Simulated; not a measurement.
The gradient vanishes at this geometry of O(CH3)2.

```xyz
9

O      0.0000     0.0000     0.0000
C      0.0000     0.0000     1.3767
H     -1.0323     0.0000     1.7792
H      0.5161    -0.8940     1.7792
H      0.5161     0.8940     1.7792
C      0.0000     0.0000    -1.3767
H      1.0323     0.0000    -1.7792
H     -0.5161    -0.8940    -1.7792
H     -0.5161     0.8940    -1.7792
```
Charge 0, spin multiplicity 1.

Q: Is this stationary point a minimum or a saddle point for PBE/def2-TZVP, restricted as run? Give the evidence from the Hessian.

A: Saddle of order 3, 499i, 499i, 110i cm⁻¹. Harmonic wavenumbers (cm⁻¹): 499i, 499i, 110i, 818, 1087, 1087, 1190, 1190, 1367, 1439, 1439, 1444 (the lowest ones). The lowest imaginary mode moves mainly O1, H4, H8, H5, H9. Stepping along it and relaxing lowers the energy by 34.4 kcal/mol: the bonds are kept, in a shape that is bent, 112° (that point against this one: sorted bond angles differing by up to 68°), and the point group is then C2v (minimum).
